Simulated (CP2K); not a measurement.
# GFN2-xTB run of H2O3 (trioxidane), part 2 of 2

CP2K 2026.2. Earlier steps stand in the parts before.

## 3. The distorted shape

job.inp reads:

```
&global
   project job
   run_type ENERGY
   print_level MEDIUM
&end global
&force_eval
   method QUICKSTEP
   &dft
      &qs
         method XTB
         eps_default 1.0E-10
         &xtb
            gfn_type TBLITE
            &tblite
               method GFN2
            &end tblite
            check_atomic_charges F
         &end xtb
      &end qs
      # no periodic images
      &poisson
         periodic NONE
         poisson_solver ANALYTIC
      &end poisson
      # self-consistent field
      &scf
         scf_guess ATOMIC
         eps_scf 1.0E-07
         max_scf 150
         added_mos 2
         &diagonalization
            algorithm STANDARD
         &end diagonalization
         &mixing
            method DIRECT_P_MIXING
            alpha 0.4
         &end mixing
      &end scf
      &print
         &moments
            periodic F
            reference COM
            max_moment 1
         &end moments
         &mo ON
            energies T
            occupation_numbers T
            ndigits 6
            &each
               qs_scf 0
            &end each
            add_last NUMERIC
         &end mo
         &hirshfeld OFF
         &end hirshfeld
      &end print
   &end dft
   # structure
   &subsys
      # vacuum box
      &cell
         abc 18.6 18.2 17.5
         periodic NONE
      &end cell
      &coord
         O     -1.021274    -1.379236     0.222740
         O     -0.186604    -0.722846     1.139110
         O      1.120136    -0.746116     0.629950
         H     -1.363364    -0.651066    -0.316320
         H      1.239280     0.782200    -0.199990
      &end coord
      &topology
         &center_coordinates
         &end center_coordinates
      &end topology
   &end subsys
&end force_eval
```

Started as:

```sh
$ OMP_NUM_THREADS=1 cp2k.psmp -i job.inp -o job.out
```

Log:

```text
CP2K| version string:                                       CP2K version 2026.2
 CP2K| Input file name                                                   job.inp

 GLOBAL| Basis set file name                                           BASIS_SET
 GLOBAL| Potential file name                                           POTENTIAL
 GLOBAL| Coordinate file name                                      __STD_INPUT__
 GLOBAL| Method name                                                        CP2K
 GLOBAL| Project name                                                        job
 GLOBAL| Run type                                                         ENERGY
 GLOBAL| FFT library                                                       FFTW3
 GLOBAL| Diagonalization library                                       ScaLAPACK
 GLOBAL| Global print level                                               MEDIUM
 GLOBAL| Total number of message passing processes                             1
 GLOBAL| Number of threads for this process                                    1
 GLOBAL| CPU model name                                                  UNKNOWN

 CELL| Volume [angstrom^3]:                                          5924.100000
 CELL| Vector a [angstrom]:      18.600     0.000     0.000   |a| =    18.600000
 CELL| Vector b [angstrom]:       0.000    18.200     0.000   |b| =    18.200000
 CELL| Vector c [angstrom]:       0.000     0.000    17.500   |c| =    17.500000
 CELL| Angle (b,c), alpha [degree]:                                    90.000000
 CELL| Angle (a,c), beta  [degree]:                                    90.000000
 CELL| Angle (a,b), gamma [degree]:                                    90.000000
 CELL| Numerically orthorhombic:                                             YES
 CELL| Periodicity                                                          NONE

 GENERATE|  Preliminary Number of Bonds generated:                             0
 GENERATE|  Achieved consistency in connectivity generation.

                  #####   #####        #     #   #     #       #
                 #     # #     #      #    ##### #     #   # #####  ####
                 #     # #           #       #   ###   #       #   #    #
                 #     #  #####     #        #   #  #  #   #   #   ######
                 #   # #       #   #         #   #   # #   #   #   #
                 #    #  #     #  #          #   #  #  # # #   #    #   #
                  #### #  #####  #           #   ###   ##  #   #     ###

                                   GFN2-xTB
                                 Version 0.0
                            Johann V. Pototschnig

 xTB| Parameter file                                             xTB1_parameters
 xTB| Basis expansion STO-NG                                                   6
 xTB| Basis expansion STO-NG for Hydrogen                                      4
 xTB| Repulsive pair potential accuracy                               0.1000E-09
 xTB| Repulsive enhancement factor                                      0.000000
 xTB| Halogen interaction potential                                            T
 xTB| Halogen interaction potential cutoff radius                         20.000
 xTB| Nonbonded interactions                                                   F
 xTB| vdW potential type:                                              DFTD3(BJ)
 xTB| D3 Dispersion: Parameter                                         dftd3.dat
 xTB| Huckel constants ks kp kd                        1.850     2.250     2.000
 xTB| Huckel constants ksp k2sh                                  2.080     2.850
 xTB| Mataga-Nishimoto exponent                                            2.000
 xTB| Repulsion potential exponent                                         1.500
 xTB| Coordination number scaling kcn(s) kcn(p) kc     0.006    -0.003    -0.005
 xTB| Electronegativity scaling                                           -0.007
 xTB| Halogen potential scaling kxr kx2                          1.300     0.440
 xTB| SCC mixer:                                                       AUTO
 xTB| tblite accuracy:                                                 1.000E+00
 xTB| tblite SCC mixer damping:                                            0.400
 xTB| tblite SCC mixer iterations:                                           250
 xTB| tblite SCC mixer memory:                                               250
 xTB| tblite SCC mixer solver:                                         GVD
 xTB| tblite SCC mixer omega0:                                         1.000E-02
 xTB| tblite SCC mixer min weight:                                     1.000E+00
 xTB| tblite SCC mixer max weight:                                     1.000E+05
 xTB| tblite SCC mixer weight factor:                                  1.000E-02

 ATOMIC KIND INFORMATION

  1. Atomic kind: O                                     Number of atoms:       3

     Orbital Basis Set                                                 O _STO-4G

       Number of orbital shell sets:                                           2
       Number of orbital shells:                                               2
       Number of primitive Cartesian functions:                                8
       Number of Cartesian basis functions:                                    4
       Number of spherical basis functions:                                    4
       Norm type:                                                              3

     AE Potential information for                                         Oxygen
       Gaussian exponent of the core charge distribution:               3.753049
       Electronic configuration (s p d ...):                       2   4   0   0

  2. Atomic kind: H                                     Number of atoms:       2

     Orbital Basis Set                                                 H _STO-3G

       Number of orbital shell sets:                                           1
       Number of orbital shells:                                               1
       Number of primitive Cartesian functions:                                3
       Number of Cartesian basis functions:                                    1
       Number of spherical basis functions:                                    1
       Norm type:                                                              3

     AE Potential information for                                       Hydrogen
       Gaussian exponent of the core charge distribution:              12.500000
       Electronic configuration (s p d ...):                       1   0   0   0

 MOLECULE KIND INFORMATION

 All atoms are their own molecule, skipping detailed information

 TOTAL NUMBERS AND MAXIMUM NUMBERS

  Total number of            - Atomic kinds:                                   2
                             - Atoms:                                          5
                             - Shell sets:                                     8
                             - Shells:                                         8
                             - Primitive Cartesian functions:                 30
                             - Cartesian basis functions:                     14
                             - Spherical basis functions:                     14

  Maximum angular momentum of the orbital basis functions:                     1

 MODULE QUICKSTEP: ATOMIC COORDINATES IN ANGSTROM

   Atom Kind Element         X             Y             Z       Z(eff)     Mass
      1    1 O     8      8.340768      8.019282      8.561345   6.0000  15.9994
      2    1 O     8      9.175438      8.675672      9.477715   6.0000  15.9994
      3    1 O     8     10.482178      8.652402      8.968555   6.0000  15.9994
      4    2 H     1      7.998678      8.747452      8.022285   1.0000   1.0079
      5    2 H     1     10.601322     10.180718      8.138615   1.0000   1.0079

 SCF PARAMETERS         Density guess:                                    ATOMIC
                        --------------------------------------------------------
                        max_scf:                                             150
                        max_scf_history:                                       0
                        max_diis:                                              4
                        --------------------------------------------------------
                        eps_scf:                                        1.00E-07
                        eps_scf_history:                                0.00E+00
                        eps_diis:                                       1.00E-01
                        eps_eigval:                                     1.00E-05
                        --------------------------------------------------------
                        level_shift [a.u.]:                             0.000000
                        added MOs                                         4    0
                        --------------------------------------------------------
                        Mixing method:                           DIRECT_P_MIXING
                        --------------------------------------------------------
                        Smear method:                                FERMI_DIRAC
                        Electronic temperature [K]:                        300.0
                        Electronic temperature [a.u.]:                  9.50E-04
                        Accuracy threshold:                             1.00E-06
                        --------------------------------------------------------
                        No outer SCF

 PW_GRID| Information for grid number                                          1
 PW_GRID| Cutoff [a.u.]                                                      1.0
 PW_GRID| spherical cutoff:                                                   NO
 PW_GRID|   Bounds   1             -7       7                Points:          15
 PW_GRID|   Bounds   2             -7       7                Points:          15
 PW_GRID|   Bounds   3             -7       7                Points:          15
 PW_GRID| Volume element (a.u.^3)   11.85         Volume (a.u.^3)     39977.8089
 PW_GRID| Grid span                                                    FULLSPACE

 POISSON| Solver                                                        ANALYTIC
 POISSON| Periodicity                                                       NONE

 Extrapolation method: initial_guess

 Number of electrons:                                                         20
 Number of occupied orbitals:                                                 10
 Number of molecular orbitals:                                                14

 Number of orbital functions:                                                 14
 Number of independent orbital functions:                                     14

 SCF WAVEFUNCTION OPTIMIZATION

  Step     Update method      Time    Convergence         Total energy    Change
  ------------------------------------------------------------------------------
     1 TBLite/Diag 0.40E+00    0.0     1.66921718       -12.5514333533 -1.26E+01
     2 TBLite/Diag 0.40E+00    0.0     1.54972811       -12.8805700422 -3.29E-01
     3 TBLite/Diag 0.40E+00    0.0     0.40370357       -12.9335174788 -5.29E-02
     4 TBLite/Diag 0.40E+00    0.0     0.04521383       -12.9343156169 -7.98E-04
     5 TBLite/Diag 0.40E+00    0.0     0.01606539       -12.9344030295 -8.74E-05
     6 TBLite/Diag 0.40E+00    0.0     0.01614401       -12.9344496712 -4.66E-05
     7 TBLite/Diag 0.40E+00    0.0     0.01018131       -12.9344435243  6.15E-06
     8 TBLite/Diag 0.40E+00    0.0     0.01359986       -12.9344481343 -4.61E-06
     9 TBLite/Diag 0.40E+00    0.0     0.00562499       -12.9344589741 -1.08E-05
    10 TBLite/Diag 0.40E+00    0.0     0.00098835       -12.9344591678 -1.94E-07
    11 TBLite/Diag 0.40E+00    0.0     0.00017212       -12.9344591755 -7.65E-09
    12 TBLite/Diag 0.40E+00    0.0     0.00003207       -12.9344591759 -4.46E-10
    13 TBLite/Diag 0.40E+00    0.0     0.00006361       -12.9344591768 -9.33E-10
    14 TBLite/Diag 0.40E+00    0.0     0.00000432       -12.9344591768 -1.88E-11
    15 TBLite/Diag 0.40E+00    0.0     0.00000162       -12.9344591769 -3.12E-12
    16 TBLite/Diag 0.40E+00    0.0     0.00000245       -12.9344591769 -1.51E-12
    17 TBLite/Diag 0.40E+00    0.0     0.00000006       -12.9344591769 -3.55E-15

  *** SCF run converged in    17 steps ***

  Core Hamiltonian energy:                                    -12.96693251814518
  Repulsive potential energy:                                   0.01766808545454
  Electrostatic energy:                                         0.01587629082795
  Self-consistent dispersion energy:                           -0.00107111143118
  Non-self consistent dispersion energy:                        0.00000007644031
  Correction for halogen bonding:                               0.00000000000000
  Electronic entropic energy:                                  -0.00000000000000
  Fermi energy:                                                -0.39666921531030

  Total energy:                                               -12.93445917685356
  Total energy (extrapolated to T->0):                        -12.93445917685356

 MULLIKEN POPULATION ANALYSIS

  # Atom   Element   Kind        Atomic population                    Net charge
       1     O          1                 6.277325                     -0.277325
       2     O          1                 6.048072                     -0.048072
       3     O          1                 6.227207                     -0.227207
       4     H          2                 0.674859                      0.325141
       5     H          2                 0.772538                      0.227462
 # Total charge                          20.000000                      0.000000

 TB_DIPOLE| Dipole type                                             non-periodic
 TB_DIPOLE| Ref. Point [Bohr]      17.63392808      16.04382807      16.94209854
 TB_DIPOLE| Moment [a.u.]          -0.23376414       1.04501883      -0.77100392
 TB_DIPOLE| Moment [Debye]         -0.59416913       2.65617266      -1.95969631
 TB_DIPOLE| Derivative [a.u.]       0.00000000       0.00000000       0.00000000

 MO| EIGENVALUES AND OCCUPATION NUMBERS
 MO|
 MO|  Index      Eigenvalue [a.u.]        Eigenvalue [eV]             Occupation
 MO|      1              -0.762819             -20.757370               2.000000
 MO|      2              -0.735106             -20.003248               2.000000
 MO|      3              -0.694562             -18.899989               2.000000
 MO|      4              -0.645407             -17.562423               2.000000
 MO|      5              -0.622054             -16.926948               2.000000
 MO|      6              -0.608572             -16.560081               2.000000
 MO|      7              -0.550447             -14.978436               2.000000
 MO|      8              -0.494062             -13.444123               2.000000
 MO|      9              -0.475786             -12.946808               2.000000
 MO|     10              -0.461824             -12.566862               2.000000
 MO|     11              -0.363743              -9.897955               0.000000
 MO|     12              -0.173046              -4.708829               0.000000
 MO|     13              -0.109688              -2.984750               0.000000
 MO|     14               0.108853               2.962048               0.000000
 MO| Sum:                                                              20.000000
 MO| E(Fermi):           -0.396669 a.u.        -10.793918 eV
 MO| Band gap:            0.098081 a.u.          2.668906 eV

 ENERGY| Total FORCE_EVAL ( QS ) energy [hartree]            -12.934459176853560

 MEMORY| Estimated peak process memory [MiB]                                 139

 -------------------------------------------------------------------------------
 ----                             MULTIGRID INFO                            ----
 -------------------------------------------------------------------------------
 total grid count     :           132              cutoff [a.u.]            1.00

 -------------------------------------------------------------------------------
 -                                                                             -
 -                                T I M I N G                                  -
 -                                                                             -
 -------------------------------------------------------------------------------
 SUBROUTINE                       CALLS  ASD         SELF TIME        TOTAL TIME
                                MAXIMUM       AVERAGE  MAXIMUM  AVERAGE  MAXIMUM
 CP2K                                 1  1.0    0.003    0.003    0.032    0.032
 qs_energies                          1  2.0    0.000    0.000    0.025    0.025
 scf_env_do_scf                       1  3.0    0.000    0.000    0.023    0.023
 scf_env_do_scf_inner_loop           17  4.0    0.002    0.002    0.023    0.023
 qs_scf_new_mos                      17  5.0    0.000    0.000    0.016    0.016
 calculate_dm_sparse                 18  6.0    0.000    0.000    0.010    0.010
 cp_dbcsr_plus_fm_fm_t               18  7.0    0.000    0.000    0.010    0.010
 dbcsr_multiply_generic              18  8.0    0.000    0.000    0.008    0.008
 make_m2s                            36  9.0    0.000    0.000    0.004    0.004
 copy_dbcsr_to_fm                    35  6.4    0.000    0.000    0.003    0.003
 qs_init_subsys                       1  2.0    0.001    0.001    0.003    0.003
 qs_diis_b_step                      16  6.0    0.000    0.000    0.003    0.003
 dbcsr_complete_redistribute         71  8.2    0.001    0.001    0.003    0.003
 qs_ks_update_qs_env                 17  5.0    0.000    0.000    0.003    0.003
 rebuild_ks_matrix                   17  6.0    0.000    0.000    0.002    0.002
 -------------------------------------------------------------------------------

 -------------------------------------------------------------------------------
```

It took 0.28 s on 1 thread of Arm Neoverse V1, shared host.

## 4. Summary of results

What follows sums up all 2 parts.

At GFN2-xTB:

| quantity | value |
| --- | --- |
| first shape: total energy | -13.04291 Eh |
| first shape: dipole moment (from atomic charges alone) | 2.96 D |
| first shape: HOMO energy | -12.85 eV |
| first shape: LUMO energy | -4.83 eV |
| first shape: HOMO–LUMO gap | 8.02 eV |
| first shape: dispersion energy | -2.56 kJ/mol |
| distorted shape: total energy | -12.93446 Eh |
| distorted shape: dipole moment (from atomic charges alone) | 3.35 D |
| distorted shape: HOMO energy | -12.57 eV |
| distorted shape: LUMO energy | -9.90 eV |
| distorted shape: HOMO–LUMO gap | 2.67 eV |
| distorted shape: dispersion energy | -2.81 kJ/mol |
| energy change with the O3–H5 bond stretched from 0.968 to 1.743 Å | 2.951 eV |

One bond (distorted shape) is far stretched, which a spin-restricted single reference describes badly. With the O3–H5 bond stretched from 0.968 to 1.743 Å the energy rises by 2.95 eV (285 kJ/mol). The first shape isn't relaxed at this level, so the change isn't measured from a minimum. A restricted reference can't describe the breaking bond well at this length. The dipole (first shape) comes from point charges on the atoms alone, without atomic dipoles, so it is partial. The dipole (distorted shape) comes from point charges on the atoms alone, without atomic dipoles, so it is partial.
